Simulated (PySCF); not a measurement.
# One shape, several levels: C4H9F (2-fluorobutane)

We compute a comparison of 3 runs (HF/STO-3G, B3LYP/6-31G*, PBE0/def2-SVP) of C4H9F (2-fluorobutane). Input form: a Python script.

The calculation is run with PySCF 2.14.0.

## Step 1: Starting point

The species is C4H9F (14 atoms), meant as a singlet with charge 0. As SMILES, `CCC(C)F`. Geometry: relaxed at PBE0-D4/def2-TZVP. This is one conformer, not always the lowest.

Bond lengths: C1–C2 1.518 Å, C2–C3 1.512 Å, C3–C4 1.507 Å, C3–F5 1.397 Å, C1–H6 1.092 Å, C1–H7 1.091 Å, C1–H8 1.094 Å, C2–H9 1.095 Å, C2–H10 1.096 Å, C3–H11 1.098 Å, C4–H12 1.092 Å, C4–H13 1.093 Å, C4–H14 1.091 Å. Some angles: C1–C2–C3 113.3°, C2–C3–C4 113.8°, C2–C3–F5 108.6°, C4–C3–F5 108.2°, C1–C2–H9 110.3°, C1–C2–H10 110.4°, C3–C2–H9 107.8°, C3–C2–H10 108.1°, C2–C1–H6 111.1°, C2–C1–H7 110.9°.

## Step 2: Energy and gradient at HF/STO-3G (run 1)

mol.xyz reads:

```xyz
14

C     -0.960100     1.685600    -0.056600
C     -0.021700     0.612000     0.464200
C      0.018400    -0.621200    -0.409700
C      0.933500    -1.702700     0.104900
F      0.455600    -0.249600    -1.683400
H     -0.954000     2.562900     0.593300
H     -0.667500     2.004900    -1.058200
H     -1.988600     1.317900    -0.110000
H     -0.322300     0.299700     1.470200
H      0.998000     1.003500     0.548800
H     -0.997600    -1.014000    -0.544500
H      0.582600    -2.067600     1.072800
H      1.948400    -1.317100     0.227100
H      0.962100    -2.543300    -0.590200
```

input.py reads:

```python
from pyscf import gto, scf

mol = gto.M(
    atom='mol.xyz',
    verbose=4,
    max_memory=1860,
    basis='sto-3g',
)

mf = scf.RHF(mol)
mf.conv_tol = 1e-10
mf.kernel()
if not mf.converged:
    mf = mf.newton().run(mf.mo_coeff, mf.mo_occ)

e_tot = mf.e_tot
print('Final energy', e_tot)
grad = mf.nuc_grad_method().kernel()
dip = mf.dip_moment()
pop, q = mf.mulliken_pop()
```

The run is started by

```sh
$ OMP_NUM_THREADS=1 python input.py
```

Standard output:

```text
PySCF version 2.14.0

[... 66 lines left out ...]
converged SCF energy = -252.914126249207
Final energy -252.91412624920716
[... 11 lines left out ...]
Dipole moment(X, Y, Z, Debye): -0.30117, -0.26517,  1.17431
[... 49 lines left out ...]
charge of   13H =      0.06762
```

Wall time 3.3 s (1 thread of Intel Xeon at 2.70GHz, shared host); peak memory 0.12 GiB.

## Step 3: Energy and gradient at B3LYP/6-31G(d) (spherical functions) (run 2)

run.py reads:

```python
# CCC(C)F
import pyscf.grad
from pyscf import gto, dft

system = gto.M(
    atom='''
C   -0.960100   1.685600  -0.056600
C   -0.021700   0.612000   0.464200
C    0.018400  -0.621200  -0.409700
C    0.933500  -1.702700   0.104900
F    0.455600  -0.249600  -1.683400
H   -0.954000   2.562900   0.593300
H   -0.667500   2.004900  -1.058200
H   -1.988600   1.317900  -0.110000
H   -0.322300   0.299700   1.470200
H    0.998000   1.003500   0.548800
H   -0.997600  -1.014000  -0.544500
H    0.582600  -2.067600   1.072800
H    1.948400  -1.317100   0.227100
H    0.962100  -2.543300  -0.590200
''',
    basis='6-31g*',
    max_memory=1860,
    verbose=3,
    charge=0,
)

calc0 = dft.RKS(system, xc='b3lyp')
calc0.grids.level = 5
calc0.conv_tol = 1e-10
calc0.kernel()
if not calc0.converged:
    calc0 = calc0.newton().run(calc0.mo_coeff, calc0.mo_occ)

etot = calc0.e_tot
print('E = %.10f Eh' % etot)
grad = calc0.Gradients().kernel()
calc0.analyze()
```

The run is started by

```sh
$ OMP_NUM_THREADS=1 python run.py
```

Standard output:

```text
converged SCF energy = -257.688079797627
[... 20 lines left out ...]
MO #11  energy= -0.499525802162155 occ= 2
[... 10 lines left out ...]
MO #22  energy= 0.0933577450744854 occ= 0
[... 10 lines left out ...]
MO #33  energy= 0.259711929582346  occ= 0
[... 10 lines left out ...]
MO #44  energy= 0.763179881878834  occ= 0
[... 10 lines left out ...]
MO #55  energy= 0.987242861268208  occ= 0
[... 10 lines left out ...]
MO #66  energy= 1.77033588476485   occ= 0
[... 10 lines left out ...]
MO #77  energy= 2.20441439365345   occ= 0
[... 10 lines left out ...]
MO #88  energy= 3.06178570680761   occ= 0
[... 15 lines left out ...]
Dipole moment(X, Y, Z, Debye): -0.37769, -0.36305,  1.52629
```

It took 55 s on 1 thread of Intel Xeon at 2.70GHz, shared host; peak memory 0.9 GiB.

## Step 4: Energy and gradient at PBE0/def2-SVP (run 3)

job.py reads:

```python
from pyscf import gto, dft

mol = gto.M(
    atom=[
    ('C', (-0.960100, 1.685600, -0.056600)),
    ('C', (-0.021700, 0.612000, 0.464200)),
    ('C', (0.018400, -0.621200, -0.409700)),
    ('C', (0.933500, -1.702700, 0.104900)),
    ('F', (0.455600, -0.249600, -1.683400)),
    ('H', (-0.954000, 2.562900, 0.593300)),
    ('H', (-0.667500, 2.004900, -1.058200)),
    ('H', (-1.988600, 1.317900, -0.110000)),
    ('H', (-0.322300, 0.299700, 1.470200)),
    ('H', (0.998000, 1.003500, 0.548800)),
    ('H', (-0.997600, -1.014000, -0.544500)),
    ('H', (0.582600, -2.067600, 1.072800)),
    ('H', (1.948400, -1.317100, 0.227100)),
    ('H', (0.962100, -2.543300, -0.590200)),
],
    verbose=4,
    basis='def2-svp',
    max_memory=1860,
)

mf = dft.RKS(mol)
mf.xc = 'pbe0'
mf.grids.level = 5
mf.conv_tol = 1e-10
mf.kernel()
if not mf.converged:
    mf = mf.newton().run(mf.mo_coeff, mf.mo_occ)

etot = mf.e_tot
print('E = %.10f Eh' % etot)
grad = mf.nuc_grad_method().kernel()
dip = mf.dip_moment()
pop, q = mf.mulliken_pop()
```

The run is started by

```sh
$ OMP_NUM_THREADS=1 python job.py
```

Standard output:

```text
PySCF version 2.14.0

[... 81 lines left out ...]
converged SCF energy = -257.211105390668
[... 13 lines left out ...]
Dipole moment(X, Y, Z, Debye): -0.43279, -0.40643,  1.66442
[... 130 lines left out ...]
charge of   13H =      0.05261
```

Wall time 54 s (1 thread of Intel Xeon at 2.70GHz, shared host); peak memory 1.2 GiB.

## Step 5: The series

```
run                               level  integration grid  energy (Eh)  dipole moment (D)  HOMO energy (eV)  LUMO energy (eV)  wall time
  1                           HF/STO-3G                 –  -252.914126               1.24            -10.49             14.62      3.3 s
  2  B3LYP/6-31G* (spherical functions)                 5  -257.688080               1.61             -8.43              2.54       55 s
  3                       PBE0/def2-SVP                 5  -257.211105               1.77             -8.88              1.87       54 s
```

## Step 6: What came out

| quantity | value |
| --- | --- |
| run 3: total energy | -257.21111 Eh |
| run 3: dipole moment | 1.77 D |
| run 3: HOMO energy | -8.88 eV |
| run 3: LUMO energy | 1.87 eV |
| run 3: HOMO–LUMO gap | 10.75 eV |
| run 3: largest force on an atom | 0.515 eV/Å |

In words: The dipole moment (its size) runs from 1.24 D (HF/STO-3G) to 1.77 D (PBE0/def2-SVP). The two ends differ in method and basis. The HOMO–LUMO gap runs from 10.75 eV (PBE0/def2-SVP) to 25.11 eV (HF/STO-3G). Totals of different functionals can't be ranked against each other. In run 1 the basis is minimal, so the values are rough. All runs together took 1.9 min, the longest 55 s.
